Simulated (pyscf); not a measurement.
Four-centre exchange: `[AsH3]` + `[OH2]` → `[OH][AsH2]` + `[H][H]`

Gas phase, singlet surface, charge 0. Bonds broken: As1–H2, O5–H6. Bonds formed: As1–O5, H2–H6. Single points on ωB97X-D3(BJ)/def2-SVP structures (PySCF, gas phase).

Transition state (Å):

```xyz
7

As    -1.7346    -0.2606    -0.0562
H     -0.4180     0.3278     1.3242
H     -1.3612    -1.6426     0.4400
H     -1.7573    -0.7684    -1.5273
O      0.1234     0.3493    -0.7287
H      0.1946     0.5109     0.3815
H      0.0677     1.1976    -1.2013
```

One imaginary mode, 1351i cm⁻¹; descent along it reached the two sides named.

```tsv
bond	change	reactant side (Å)	saddle	product side
As1–H2	breaks	1.518	1.996	4.0
O5–H6	breaks	0.965	1.124	2.388
As1–O5	forms	3.1	2.068	1.808
H2–H6	forms	3.0	1.139	0.762
```

Electronic energies relative to the separated reactants (kcal/mol):

```tsv
level	barrier	reaction energy	reverse barrier
ωB97X-D3(BJ)/def2-TZVP	61.6	+11.0	50.6
PBE/def2-TZVP	52.4	+11.6	40.8
r²SCAN/def2-TZVP	56.9	+11.5	45.4
B3LYP-D3(BJ)/def2-TZVP	58.4	+11.0	47.4
PBE0-D3(BJ)/def2-TZVP	58.2	+13.0	45.1
M06-2X/def2-TZVP	60.5	+9.1	51.4
ωB97M-D3(BJ)/def2-TZVP	61.1	+12.2	48.9
HF/def2-TZVP	81.5	+14.0	67.5
```

With ωB97M-D3(BJ)/def2-TZVP energies and thermal terms (ideal gas, 1 atm, RRHO with modes under 100 cm⁻¹ raised to 100, one conformer, R ln 2 for chiral ones without a mode under 150 cm⁻¹), in kcal/mol:

| T (K) | ΔH‡ | ΔG‡ | ΔH | ΔG |
|---|---|---|---|---|
| 298 | 58.6 | 68.0 | +9.6 | +11.0 |
| 600 | 58.7 | 77.6 | +10.5 | +12.0 |
| 900 | 59.4 | 86.9 | +11.4 | +12.6 |
| 1200 | 60.4 | 95.9 | +12.2 | +12.9 |

The same reactants can swap a hydrogen atom between As and O over a lower saddle, which only gives AsH₃ + H₂O back (barrier +51.3 kcal/mol at ωB97M-D3(BJ)/def2-TZVP, against +61.1 kcal/mol here). One saddle was located; it need not be the lowest between these sides. Elements up to Kr have no core potential and no relativistic terms here.
